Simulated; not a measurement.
Input file:

```yaml
crystal:
  periodic: [false, false, false]
  atoms:
    - {symbol: Al, position_ang: [-0.389964, 0.000000, 0.416811]}
    - {symbol: C, position_ang: [0.824461, 0.000000, -1.074877]}
    - {symbol: H, position_ang: [0.614588, 0.000000, 1.650711]}
basis:
  gaussian: {orbitals: 6-31G}
magnetization: {spin_polarized: false}
hamiltonian: {xc: hf}
frozen_core: true
output: {forces: true, orbitals: {seedname: orbitals}}
```

```sh
$ dft run in.yaml --threads 1 --pin off --events-out ev --progress --plain --max-ram 2393MiB
```

How does this run end?

Refused. The input was made wrong on purpose (unknown input key), so the run isn't a sound calculation of what was asked.
```
Error: YAML parse error: error: line 11 column 1: unknown field `frozen_core`, expected one of crystal, accuracy, basis, kpoints, hamiltonian, magnetization, projection, total_charge, correlation, batch, efield, external_charges, scf, relax, neb, saddle, md, ramp, phonons, dielectric, real_time, elastic, magnetic_configurations, gw, evaluate, workflow, output, checkpoint, execution
  --> <input>:11:1
   |
 9 | magnetization: {spin_polarized: false}
10 | hamiltonian: {xc: hf}
11 | frozen_core: true
   | ^ unknown field `frozen_core`, expected one of crystal, accuracy, basis, kpoints, hamiltonian, magnetization, projection, total_charge, correlation, batch, efield, external_charges, scf, relax, neb, saddle, md, ramp, phonons, dielectric, real_time, elastic, magnetic_configurations, gw, evaluate, workflow, output, checkpoint, execution
12 | output: {forces: true, orbitals: {seedname: orbitals}}
   |
```

Time and hardware: the calculation behind this (3 atoms in its input) lasted 0.03 s of wall time on one thread of AMD EPYC 9R14. The host was shared with other jobs. The program was a development build.
